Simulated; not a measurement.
# H3N: relaxing the atoms and harmonic vibrations

Aim: for H3N, 6 runs in a chain (relaxing the atoms and harmonic vibrations).

Program: an electronic-structure code. Level of theory: CCSD(T) on Hartree-Fock, Gaussian basis aug-cc-pVTZ, and further levels as typed in the inputs. These are calculated values, not measurements.

**1. The structure to begin with**

Bond lengths: N1–H2 1.012 Å, N1–H3 1.012 Å, N1–H4 1.012 Å. Angles: H2–N1–H3 106.8°, H2–N1–H4 106.8°, H3–N1–H4 106.8°.

Structure file:

```xyz
4

N     0.0000    0.0000    0.0000
H    -0.3791    0.0000    0.9383
H    -0.3791   -0.8126   -0.4692
H    -0.3791    0.8126   -0.4692
```

**2. Relaxing the atoms: H3N**

Contents of input.yaml:

```yaml
relax:
  f_tol: 0.001
  max_steps: 200
crystal:
  periodic: [false, false, false]
  atoms:
    - { symbol: "N", position_ang: [0.0, 0.0, 0.0] }
    - { symbol: H, position_ang: [-0.379102, 0.0, 0.93831] }
    - { symbol: H, position_ang: [-0.379102, -0.8126, -0.469155] }
    - { symbol: H, position_ang: [-0.379102, 0.8126, -0.469155] }
basis:
  gaussian: { orbitals: aug-cc-pVTZ }
hamiltonian:
  xc: hf
correlation:
  method: ccsd_t
accuracy: high
```

Started as:

```sh
$ dft run input.yaml --threads 4 --pin off --max-ram 12288MiB --backend cpu --events-out ev --progress --plain --runs-dir out
```

What it wrote (excerpt; [...] marks lines left out):

```text
Warning: RAYON_NUM_THREADS=4 ignored (pool sized by the plan → 4); use --threads N
[...]
Functional definition: HF
[...]
1854 factors; integrals over basis functions are off by at most 1.7e-9 eV
[...]
mean field -1529.83329495 eV, -56.2203366310 hartree, gradient 2.4e-8 eV, S^2 0.000000; 0 other end points of the search recorded, 0 dependent functions left out
1 core orbitals not correlated: weight in the atoms' cores, before any rotation towards them, 1.000 or more for the frozen orbitals, at most 0.000 for the correlated occupied ones
reference -1529.83329495 eV, -56.2203366310 hartree; 4, 4 occupied and 110, 110 virtual orbitals, 1854 factors
second order -6.53628699 eV of doubles, -0.00000000 eV of singles
cycle   1  -6.69530136 eV  change   -1.6e-1 eV  update   4.3e-2
[...]
perturbative correction -0.22672236 eV, -0.0083318932 hartree
[...]
relax step   1: F+E_penalty+E_count = -1536.91380220 eV  Δ(F+E_penalty+E_count) = +0.000e0 eV  max|allowed force component| = 1.592e-1 eV/Å  Δτ_max = 0.0000 Å  (50 SCF iters, accepted)
[...]
relax step   3: F+E_penalty+E_count = -1536.91439515 eV  Δ(F+E_penalty+E_count) = -1.578e-4 eV  max|allowed force component| = 7.620e-3 eV/Å  Δτ_max = 0.0029 Å  (38 SCF iters, accepted)
[...]
relax step   4: F+E_penalty+E_count = -1536.91440599 eV  Δ(F+E_penalty+E_count) = -1.084e-5 eV  max|allowed force component| = 1.561e-4 eV/Å  Δτ_max = 0.0009 Å  (31 SCF iters, accepted)
1854 factors; integrals over basis functions are off by at most 1.7e-9 eV
[...]
mean field -1529.82688200 eV, -56.2201009598 hartree, gradient 3.0e-8 eV, S^2 0.000000; 1 other end points of the search recorded, 0 dependent functions left out
1 core orbitals not correlated: weight in the atoms' cores, before any rotation towards them, 1.000 or more for the frozen orbitals, at most 0.000 for the correlated occupied ones
reference -1529.82688200 eV, -56.2201009598 hartree; 4, 4 occupied and 110, 110 virtual orbitals, 1854 factors
second order -6.54217879 eV of doubles, -0.00000000 eV of singles
[...]
cycle  20  -6.85984100 eV  change   5.1e-11 eV  update  6.1e-10
[...]
perturbative correction -0.22768299 eV, -0.0083671955 hartree
[...]
Total energy: -1536.91440599 eV, -56.4805626621 hartree
Atom 0 at     0.005589     0.000000     0.000000 Å, force     0.000053     0.000000     0.000000 eV/Å
Atom 1 at    -0.380965    -0.000000     0.938369 Å, force    -0.000017    -0.000000    -0.000156 eV/Å
Atom 2 at    -0.380965    -0.812651    -0.469184 Å, force    -0.000018     0.000135     0.000078 eV/Å
Atom 3 at    -0.380965     0.812651    -0.469184 Å, force    -0.000018    -0.000135     0.000078 eV/Å
Dipole moment:    -0.316491     0.000000    -0.000000 e Å
```

It took 2 min on 4 threads of Intel Xeon Platinum 8259CL at 2.50GHz (Skylake/Cascade Lake), shared host; peak memory 1.6 GiB.

The steps of the relaxation:

| step | energy from step 1 (eV) | largest force component (eV/Å) |
| --- | --- | --- |
| 1 | 0.0000 | 0.1592 |
| 2 | -0.0004 | 0.0782 |
| 3 | -0.0006 | 0.0076 |
| 4 | -0.0006 | 0.0002 |

Step 1 is the start.

Before: Bond lengths: N1–H2 1.012 Å, N1–H3 1.012 Å, N1–H4 1.012 Å. Angles: H2–N1–H3 106.8°, H2–N1–H4 106.8°, H3–N1–H4 106.8°.

After: Bond lengths: N1–H2 1.015 Å, N1–H3 1.015 Å, N1–H4 1.015 Å. Angles: H2–N1–H3 106.4°, H2–N1–H4 106.4°, H3–N1–H4 106.4°.

**3. Harmonic vibrations**

It takes the final geometry of step 2.

Contents of input.yaml:

```yaml
crystal:
  periodic: [false, false, false]
  atoms:
    - { symbol: "N", position_ang: [0.00558928, 0.0, 0.0] }
    - { symbol: H, position_ang: [-0.38096509, 0.0, 0.93836856] }
    - { symbol: H, position_ang: [-0.38096509, -0.812651, -0.46918428] }
    - { symbol: H, position_ang: [-0.38096509, 0.812651, -0.46918428] }
basis:
  gaussian: { orbitals: aug-cc-pVTZ }
hamiltonian:
  xc: hf
correlation:
  method: ccsd_t
accuracy: high
phonons: {}
```

Started as:

```sh
$ dft run input.yaml --threads 4 --pin off --max-ram 12288MiB --backend cpu --events-out ev --progress --plain --runs-dir out
```

What it wrote (excerpt; [...] marks lines left out):

```text
Warning: RAYON_NUM_THREADS=4 ignored (pool sized by the plan → 4); use --threads N
[...]
[... 1 set-up line as earlier in the session ...]
[...]
1854 factors; integrals over basis functions are off by at most 1.7e-9 eV
[...]
mean field -1529.82688200 eV, -56.2201009595 hartree, gradient 2.4e-8 eV, S^2 0.000000; 0 other end points of the search recorded, 0 dependent functions left out
1 core orbitals not correlated: weight in the atoms' cores, before any rotation towards them, 1.000 or more for the frozen orbitals, at most 0.000 for the correlated occupied ones
reference -1529.82688200 eV, -56.2201009595 hartree; 4, 4 occupied and 110, 110 virtual orbitals, 1854 factors
second order -6.54217879 eV of doubles, -0.00000000 eV of singles
cycle   1  -6.70012118 eV  change   -1.6e-1 eV  update   4.3e-2
[...]
perturbative correction -0.22768299 eV, -0.0083671955 hartree
[...]
1854 factors; integrals over basis functions are off by at most 1.7e-9 eV
[...]
1 core orbitals not correlated: weight in the atoms' cores, before any rotation towards them, 1.000 or more for the frozen orbitals, at most 0.000 for the correlated occupied ones
reference -1529.82607184 eV, -56.2200711869 hartree; 4, 4 occupied and 110, 110 virtual orbitals, 1854 factors
second order -6.54284202 eV of doubles, -0.00000000 eV of singles
[...]
perturbative correction -0.22779076 eV, -0.0083711561 hartree
[...]
1854 factors; integrals over basis functions are off by at most 1.7e-9 eV
mean field -1529.82575876 eV, -56.2200596813 hartree, gradient 7.4e-9 eV, S^2 0.000000; 0 other end points of the search recorded, 0 dependent functions left out
1 core orbitals not correlated: weight in the atoms' cores, before any rotation towards them, 1.000 or more for the frozen orbitals, at most 0.000 for the correlated occupied ones
reference -1529.82575876 eV, -56.2200596813 hartree; 4, 4 occupied and 110, 110 virtual orbitals, 1854 factors
second order -6.54307566 eV of doubles, -0.00000000 eV of singles
[...]
cycle  10  -6.86074015 eV  change    1.9e-6 eV  update   2.5e-6
```

**4. More of the same log**

Output, continued (excerpt; [...] marks lines left out):

```text
cycle  11  -6.86074207 eV  change   -1.9e-6 eV  update   8.9e-7
[...]
perturbative correction -0.22783421 eV, -0.0083727529 hartree
[...]
1854 factors; integrals over basis functions are off by at most 1.7e-9 eV
mean field -1529.82785946 eV, -56.2201368808 hartree, gradient 7.4e-9 eV, S^2 0.000000; 0 other end points of the search recorded, 0 dependent functions left out
1 core orbitals not correlated: weight in the atoms' cores, before any rotation towards them, 1.000 or more for the frozen orbitals, at most 0.000 for the correlated occupied ones
reference -1529.82785946 eV, -56.2201368808 hartree; 4, 4 occupied and 110, 110 virtual orbitals, 1854 factors
second order -6.54128708 eV of doubles, -0.00000000 eV of singles
[...]
perturbative correction -0.22753253 eV, -0.0083616661 hartree
[...]
1854 factors; integrals over basis functions are off by at most 1.7e-9 eV
[...]
reference -1529.82609187 eV, -56.2200719230 hartree; 4, 4 occupied and 110, 110 virtual orbitals, 1854 factors
second order -6.54281434 eV of doubles, -0.00000000 eV of singles
[...]
cycle  21  -6.86048013 eV  change  -7.0e-10 eV  update  6.7e-10
[...]
perturbative correction -0.22779009 eV, -0.0083711315 hartree
[...]
Total energy: -1536.91440599 eV, -56.4805626621 hartree
Atom 0 at     0.005589     0.000000     0.000000 Å, force     0.000052     0.000000     0.000000 eV/Å
Atom 1 at    -0.380965     0.000000     0.938369 Å, force    -0.000017    -0.000000    -0.000156 eV/Å
Atom 2 at    -0.380965    -0.812651    -0.469184 Å, force    -0.000017     0.000135     0.000078 eV/Å
Atom 3 at    -0.380965     0.812651    -0.469184 Å, force    -0.000017    -0.000135     0.000078 eV/Å
Dipole moment:    -0.316491     0.000000    -0.000000 e Å
Vibrations: 1063.03 1672.49 1672.49 3463.64 3592.35 3592.35 cm⁻¹, zero-point energy 0.933375 eV
```

Run time: 5.8 min. Hardware: 4 threads of Intel Xeon Platinum 8259CL at 2.50GHz (Skylake/Cascade Lake), shared host; peak memory 1.6 GiB.

Harmonic frequencies from the force constants, with rigid motions projected out (i: imaginary):

```tsv
mode	cm⁻¹
1	1063
2	1673
3	1673
4	3464
5	3593
6	3593
```

**5. Relaxing the atoms**

Contents of input.yaml:

```yaml
relax:
  f_tol: 0.001
  max_steps: 200
  escape_saddle: false
crystal:
  periodic: [false, false, false]
  atoms:
    - { symbol: "N", position_ang: [0.0, 0.0, 0.0] }
    - { symbol: H, position_ang: [0.0, 0.0, 1.0] }
    - { symbol: H, position_ang: [0.0, -0.866025, -0.5] }
    - { symbol: H, position_ang: [0.0, 0.866025, -0.5] }
basis:
  gaussian: { orbitals: aug-cc-pVTZ }
hamiltonian:
  xc: hf
correlation:
  method: ccsd_t
accuracy: high
```

Started as:

```sh
$ dft run input.yaml --threads 4 --pin off --max-ram 12288MiB --backend cpu --events-out ev --progress --plain --runs-dir out
```

What it wrote (excerpt; [...] marks lines left out):

```text
Warning: RAYON_NUM_THREADS=4 ignored (pool sized by the plan → 4); use --threads N
[...]
[... 1 set-up line as earlier in the session ...]
[...]
1818 factors; integrals over basis functions are off by at most 1.8e-9 eV
[...]
mean field -1529.61953923 eV, -56.2124812533 hartree, gradient 1.8e-8 eV, S^2 0.000000; 0 other end points of the search recorded, 0 dependent functions left out
1 core orbitals not correlated: weight in the atoms' cores, before any rotation towards them, 1.000 or more for the frozen orbitals, at most 0.000 for the correlated occupied ones
reference -1529.61953923 eV, -56.2124812533 hartree; 4, 4 occupied and 110, 110 virtual orbitals, 1818 factors
second order -6.52963393 eV of doubles, -0.00000000 eV of singles
cycle   1  -6.68184990 eV  change   -1.5e-1 eV  update   4.1e-2
[...]
perturbative correction -0.22327588 eV, -0.0082052374 hartree
[...]
1 core orbitals not correlated: weight in the atoms' cores, before any rotation towards them, 1.000 or more for the frozen orbitals, at most 0.000 for the correlated occupied ones
reference -1529.62479610 eV, -56.2126744397 hartree; 4, 4 occupied and 110, 110 virtual orbitals, 1818 factors
second order -6.52539432 eV of doubles, -0.00000000 eV of singles
[...]
cycle  20  -6.82692046 eV  change   1.3e-10 eV  update  6.8e-10
[...]
perturbative correction -0.22259327 eV, -0.0081801518 hartree
[...]
Total energy: -1536.67430982 eV, -56.4717392908 hartree
Atom 0 at     0.000000     0.000000     0.000000 Å, force     0.000000    -0.000000    -0.000001 eV/Å
Atom 1 at    -0.000000     0.000000     0.997497 Å, force    -0.000000     0.000000     0.000129 eV/Å
Atom 2 at    -0.000000    -0.863858    -0.498748 Å, force    -0.000000    -0.000112    -0.000064 eV/Å
Atom 3 at    -0.000000     0.863858    -0.498748 Å, force    -0.000000     0.000112    -0.000064 eV/Å
Dipole moment:     0.000000    -0.000000    -0.000000 e Å
```

Wall time 98 s (4 threads of Intel Xeon Platinum 8259CL at 2.50GHz (Skylake/Cascade Lake), shared host); peak memory 1.6 GiB.

The steps of the relaxation:

```csv
step,energy from step 1 (eV),largest force component (eV/Å)
1,0.0000,0.1209
2,-0.0004,0.0252
3,-0.0005,0.0001
```

Step 1 is the start.

Before: Bond lengths: N1–H2 1.000 Å, N1–H3 1.000 Å, N1–H4 1.000 Å. Angles: H2–N1–H3 120.0°, H2–N1–H4 120.0°, H3–N1–H4 120.0°.

After: Bond lengths: N1–H2 0.997 Å, N1–H3 0.997 Å, N1–H4 0.997 Å. Angles: H2–N1–H3 120.0°, H2–N1–H4 120.0°, H3–N1–H4 120.0°.

**6. Harmonic vibrations**

It takes the final geometry of step 5.

Contents of input.yaml:

```yaml
crystal:
  periodic: [false, false, false]
  atoms:
    - { symbol: "N", position_ang: [0.0, 0.0, 3.0e-08] }
    - { symbol: H, position_ang: [0.0, 0.0, 0.99749679] }
    - { symbol: H, position_ang: [0.0, -0.86385751, -0.49874841] }
    - { symbol: H, position_ang: [0.0, 0.86385751, -0.49874841] }
basis:
  gaussian: { orbitals: aug-cc-pVTZ }
hamiltonian:
  xc: hf
correlation:
  method: ccsd_t
accuracy: high
phonons: {}
```

Started as:

```sh
$ dft run input.yaml --threads 4 --pin off --max-ram 12288MiB --backend cpu --events-out ev --progress --plain --runs-dir out
```

What it wrote (excerpt; [...] marks lines left out):

```text
Warning: RAYON_NUM_THREADS=4 ignored (pool sized by the plan → 4); use --threads N
[...]
[... 1 set-up line as earlier in the session ...]
[...]
1813 factors; integrals over basis functions are off by at most 1.7e-9 eV
[...]
mean field -1529.62479609 eV, -56.2126744394 hartree, gradient 1.7e-8 eV, S^2 0.000000; 0 other end points of the search recorded, 0 dependent functions left out
1 core orbitals not correlated: weight in the atoms' cores, before any rotation towards them, 1.000 or more for the frozen orbitals, at most 0.000 for the correlated occupied ones
reference -1529.62479609 eV, -56.2126744394 hartree; 4, 4 occupied and 110, 110 virtual orbitals, 1813 factors
second order -6.52539432 eV of doubles, -0.00000000 eV of singles
cycle   1  -6.67858170 eV  change   -1.5e-1 eV  update   4.0e-2
[...]
perturbative correction -0.22259327 eV, -0.0081801518 hartree
[...]
1813 factors; integrals over basis functions are off by at most 1.7e-9 eV
[...]
1 core orbitals not correlated: weight in the atoms' cores, before any rotation towards them, 1.000 or more for the frozen orbitals, at most 0.000 for the correlated occupied ones
reference -1529.62381570 eV, -56.2126384109 hartree; 4, 4 occupied and 110, 110 virtual orbitals, 1813 factors
second order -6.52621020 eV of doubles, -0.00000000 eV of singles
[...]
perturbative correction -0.22272458 eV, -0.0081849774 hartree
[...]
1813 factors; integrals over basis functions are off by at most 1.7e-9 eV
mean field -1529.62565798 eV, -56.2127061133 hartree, gradient 2.6e-8 eV, S^2 0.000000; 0 other end points of the search recorded, 0 dependent functions left out
1 core orbitals not correlated: weight in the atoms' cores, before any rotation towards them, 1.000 or more for the frozen orbitals, at most 0.000 for the correlated occupied ones
reference -1529.62565798 eV, -56.2127061133 hartree; 4, 4 occupied and 110, 110 virtual orbitals, 1813 factors
second order -6.52458314 eV of doubles, -0.00000000 eV of singles
[...]
cycle   9  -6.82613440 eV  change    2.7e-6 eV  update   2.9e-6
```

(Part 1 of 2 ends here.)
